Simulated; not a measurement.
A made-up structure of C₂H₄OS, closed shell:

```
8
angstrom
O 0.3252 -1.9976 0.4096
C -0.6633 0.3982 -0.3062
C 0.4297 -0.2907 0.0196
S -0.7034 1.6703 -0.7415
H 0.5600 2.1682 -0.8144
H -1.6532 -0.0404 -0.2500
H 1.4159 0.1615 -0.0506
H 0.5646 -1.9448 1.3481
```

It is relaxed with PBE-D4/def2-SVP and then PBE0-D4/def2-TZVP. Atoms count as bonded within 1.22 times the sum of their covalent radii (H–H: 0.88 Å). The end point is not checked to be a true minimum.

Does its bonding change? (A judgement: the text doesn't fix the answer.)

By the calculation: Yes. Formed: O1–C3; broken: none.

Where it ends: The first stage lowers the energy by 5.77 eV in 13 steps. It ends as C₂H₄OS (OC=CS):
```
8
angstrom
O 0.1458 -1.6691 0.6438
C -0.7202 0.2936 -0.2992
C 0.3074 -0.4027 0.1693
S -0.6860 1.9201 -0.9424
H 0.6301 2.1377 -0.7874
H -1.7103 -0.1486 -0.3061
H 1.3166 0.0006 0.1954
H 0.9921 -2.0070 0.9412
```

For scale, one of the runs: PBE0-D4/def2-TZVP relaxation, 154 basis functions, launched by `dft run in.yaml --threads 2 --pin off --events-out ev --progress --plain --max-ram 4352MiB`. Hardware: 2 CPU threads of an Arm Neoverse V2, shared host. Wall time about 20 s.
